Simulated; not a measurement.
How the TO(Γ) frequency of rock-salt YN moves with the method

No measured frequency is used here.

| level (code) | value (cm⁻¹) | cell (Å³/atom) |
|---|---|---|
| LDA | 156 | 14.50 |
| PBE | 172 | 14.76 |
| r²SCAN | (withheld) | 14.67 |
| B3LYP (VWN-RPA form) | 186 | 14.92 |
| LC-ωPBE | 240 | 14.50 |
| PBE0 | (withheld) | 14.55 |
| r²SCANh | 204 | 14.62 |
| Hartree–Fock | 253 | 15.27 |

Question: Complete the blanks.

Answer: 
- r²SCAN, value (cm⁻¹): 198
- PBE0, value (cm⁻¹): 202

Values are at the level's own relaxed cell; LDA at the measured cell. Cutoffs and k meshes differ between the levels. The program's density-functional and Hartree–Fock values are scalar-relativistic unless marked +SOC, with PAW data made under PBE.
